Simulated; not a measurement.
# Nudged elastic band run: CH$_{5}$AlO

Input:

```yaml
crystal:
  periodic: [false, false, false]
  atoms:
    - { symbol: O, position_ang: [-0.536855, 0.386356, -0.867816] }
    - { symbol: C, position_ang: [-0.175059, 0.745758, 0.565236] }
    - { symbol: Al, position_ang: [0.805664, -0.822201, -0.048119] }
    - { symbol: H, position_ang: [-1.456409, 0.102746, -0.922021] }
    - { symbol: H, position_ang: [-1.060672, 0.658905, 1.192821] }
    - { symbol: H, position_ang: [0.18192, 1.772251, 0.546091] }
    - { symbol: H, position_ang: [0.115137, -2.228438, 0.232508] }
    - { symbol: H, position_ang: [2.218274, -0.672378, -0.754598] }
basis:
  gaussian: { orbitals: def2-mTZVP }
hamiltonian:
  xc: pbe0
neb:
  order_check: false
  images: 9
  f_tol: 0.05
  max_iterations: 60
  initial_path: idpp
  final_atoms:
    - { symbol: O, position_ang: [-1.49311496, 0.2021175, -0.50967872] }
    - { symbol: C, position_ang: [-0.25655614, 0.54836042, 0.1121462] }
    - { symbol: Al, position_ang: [1.02360668, -0.9545279, 0.00350147] }
    - { symbol: H, position_ang: [-2.0940844, 0.95221875, -0.43932655] }
    - { symbol: H, position_ang: [-0.40114644, 0.82213331, 1.17088821] }
    - { symbol: H, position_ang: [0.1936568, 1.44055497, -0.35462885] }
    - { symbol: H, position_ang: [0.65548943, -2.33556428, -0.68866246] }
    - { symbol: H, position_ang: [2.46414904, -0.73229377, 0.64986269] }
```

Run as:

```bash
$ dft run input.yaml --threads 1 --pin off --max-ram 2048MiB --backend cpu --events-out ev --progress --plain --runs-dir out
```

Output, in part (warnings, iteration lines, the closing report on the highest movable image, with atoms numbered from 0):

```
NEB end point (image 0): max|allowed force component| = 1.354e-2 eV/Å (the criterion of neb.relax_end_points is 1.000e-2)
NEB end point (image 10): max|allowed force component| = 8.011e-3 eV/Å (the criterion of neb.relax_end_points is 1.000e-2)
NEB iter   1: max|band force component| = 9.445e-1 eV/Å  barrier→ = 0.4490 eV  barrier← = 0.2014 eV  Δτ_max = 0.0962 Å  (257 SCF iters)
NEB iter   2: max|band force component| = 7.058e-1 eV/Å  barrier→ = 0.3767 eV  barrier← = 0.1291 eV  Δτ_max = 0.1564 Å  (211 SCF iters)
NEB iter   3: max|band force component| = 2.726e-1 eV/Å  barrier→ = 0.3090 eV  barrier← = 0.0613 eV  CI = image 5  Δτ_max = 0.0977 Å  (223 SCF iters)
NEB iter   4: max|band force component| = 1.572e-1 eV/Å  barrier→ = 0.2968 eV  barrier← = 0.0492 eV  CI = image 5  Δτ_max = 0.1076 Å  (215 SCF iters)
NEB iter   5: max|band force component| = 1.493e-1 eV/Å  barrier→ = 0.2880 eV  barrier← = 0.0404 eV  CI = image 5  Δτ_max = 0.0924 Å  (209 SCF iters)
NEB iter   6: max|band force component| = 1.043e-1 eV/Å  barrier→ = 0.2827 eV  barrier← = 0.0351 eV  CI = image 5  Δτ_max = 0.1036 Å  (211 SCF iters)
NEB iter   7: max|band force component| = 2.214e-1 eV/Å  barrier→ = 0.2796 eV  barrier← = 0.0319 eV  CI = image 5  Δτ_max = 0.0521 Å  (206 SCF iters)
NEB iter   8: max|band force component| = 1.193e-1 eV/Å  barrier→ = 0.2771 eV  barrier← = 0.0295 eV  CI = image 5  Δτ_max = 0.0516 Å  (208 SCF iters)
NEB iter   9: max|band force component| = 1.122e-1 eV/Å  barrier→ = 0.2762 eV  barrier← = 0.0286 eV  CI = image 5  Δτ_max = 0.0516 Å  (208 SCF iters)
NEB iter  10: max|band force component| = 7.571e-2 eV/Å  barrier→ = 0.2755 eV  barrier← = 0.0279 eV  CI = image 5  Δτ_max = 0.0517 Å  (206 SCF iters)
NEB iter  11: max|band force component| = 5.459e-2 eV/Å  barrier→ = 0.2751 eV  barrier← = 0.0275 eV  CI = image 5  Δτ_max = 0.0521 Å  (206 SCF iters)
NEB iter  12: max|band force component| = 5.617e-2 eV/Å  barrier→ = 0.2753 eV  barrier← = 0.0277 eV  CI = image 5  Δτ_max = 0.0520 Å  (205 SCF iters)
NEB iter  13: max|band force component| = 2.118e-1 eV/Å  barrier→ = 0.2793 eV  barrier← = 0.0317 eV  CI = image 6  Δτ_max = 0.0261 Å  (208 SCF iters)
NEB iter  14: max|band force component| = 1.607e-1 eV/Å  barrier→ = 0.2769 eV  barrier← = 0.0293 eV  CI = image 6  Δτ_max = 0.0531 Å  (206 SCF iters)
NEB iter  15: max|band force component| = 2.115e-1 eV/Å  barrier→ = 0.2751 eV  barrier← = 0.0275 eV  CI = image 6  Δτ_max = 0.0263 Å  (206 SCF iters)
NEB iter  16: max|band force component| = 1.793e-1 eV/Å  barrier→ = 0.2753 eV  barrier← = 0.0277 eV  CI = image 6  Δτ_max = 0.0262 Å  (209 SCF iters)
NEB iter  17: max|band force component| = 1.364e-1 eV/Å  barrier→ = 0.2754 eV  barrier← = 0.0278 eV  CI = image 6  Δτ_max = 0.0263 Å  (206 SCF iters)
NEB iter  18: max|band force component| = 1.287e-1 eV/Å  barrier→ = 0.2755 eV  barrier← = 0.0279 eV  CI = image 6  Δτ_max = 0.0531 Å  (197 SCF iters)
NEB iter  19: max|band force component| = 1.948e-1 eV/Å  barrier→ = 0.2756 eV  barrier← = 0.0280 eV  CI = image 6  Δτ_max = 0.0529 Å  (198 SCF iters)
NEB iter  20: max|band force component| = 2.089e-1 eV/Å  barrier→ = 0.2756 eV  barrier← = 0.0280 eV  CI = image 6  Δτ_max = 0.0526 Å  (200 SCF iters)
NEB iter  21: max|band force component| = 1.842e-1 eV/Å  barrier→ = 0.2756 eV  barrier← = 0.0280 eV  CI = image 6  Δτ_max = 0.1058 Å  (197 SCF iters)
NEB iter  22: max|band force component| = 1.489e-1 eV/Å  barrier→ = 0.2757 eV  barrier← = 0.0280 eV  CI = image 6  Δτ_max = 0.1052 Å  (197 SCF iters)
NEB iter  23: max|band force component| = 1.565e-1 eV/Å  barrier→ = 0.2757 eV  barrier← = 0.0280 eV  CI = image 6  Δτ_max = 0.0525 Å  (191 SCF iters)
NEB iter  24: max|band force component| = 1.420e-1 eV/Å  barrier→ = 0.2757 eV  barrier← = 0.0280 eV  CI = image 6  Δτ_max = 0.0260 Å  (187 SCF iters)
NEB iter  25: max|band force component| = 5.723e-2 eV/Å  barrier→ = 0.2757 eV  barrier← = 0.0280 eV  CI = image 6  Δτ_max = 0.0243 Å  (188 SCF iters)
NEB iter  26: max|band force component| = 3.460e-2 eV/Å  barrier→ = 0.2757 eV  barrier← = 0.0280 eV  CI = image 6  Δτ_max = 0.0000 Å  (396 SCF iters)
Total energy: -9755.67433664 eV, -358.5144192381 hartree
Atom 0 at    -1.267640     0.166807    -0.733103 Å, force     0.000072    -0.000004     0.000085 eV/Å
Atom 1 at    -0.301704     0.549534     0.262765 Å, force    -0.000318     0.000051    -0.000575 eV/Å
Atom 2 at     1.071135    -0.860903     0.022402 Å, force     0.000155    -0.000053    -0.000016 eV/Å
Atom 3 at    -1.971677     0.824363    -0.760105 Å, force     0.000105     0.000086     0.000147 eV/Å
Atom 4 at    -0.754373     0.572667     1.264043 Å, force    -0.000063    -0.000018     0.000233 eV/Å
Atom 5 at     0.090097     1.555848     0.063849 Å, force     0.000038    -0.000024     0.000043 eV/Å
Atom 6 at     0.658445    -2.385262     0.193062 Å, force     0.000018    -0.000048     0.000038 eV/Å
Atom 7 at     2.567716    -0.480055    -0.368811 Å, force    -0.000007     0.000011     0.000045 eV/Å
Dipole moment:    -0.109426     0.340597     0.189529 e Å
```

The run converged. The profile has 2 maxima (images 2, 6) with wells between them (image 3): this band takes more than one step, which may be the mechanism or a detour left from its start path. A vibrational analysis at the climbing image gives one clearly imaginary mode, 101i cm⁻¹: a first-order saddle point. The orbitals stay closed-shell, which can raise the energy where a bond breaks towards radicals; this wasn't checked here.

Final band (atoms are numbered from 1 in the order of the input):

| image | path coordinate (Å) | energy (eV) | O1–Al3 (Å) | angle H4–O1–Al3 (°) |
| --- | --- | --- | --- | --- |
| 0 | 0.00 | 0.000 | 1.98 | 119 |
| 1 | 0.45 | 0.054 | 1.97 | 145 |
| 2 | 0.90 | 0.127 | 1.94 | 168 |
| 3 | 1.36 | 0.058 | 2.03 | 136 |
| 4 | 1.81 | 0.187 | 2.23 | 150 |
| 5 | 2.26 | 0.264 | 2.49 | 156 |
| 6 | 2.71 | 0.276 | 2.66 | 156 |
| 7 | 3.10 | 0.271 | 2.74 | 153 |
| 8 | 3.49 | 0.261 | 2.78 | 151 |
| 9 | 3.88 | 0.252 | 2.81 | 150 |
| 10 | 4.27 | 0.248 | 2.82 | 150 |

Run time: 4.9 min on 1 thread of Intel(R) Xeon(R) 6975P-C (Granite Rapids), on a shared host, peak memory 0.16 GiB.
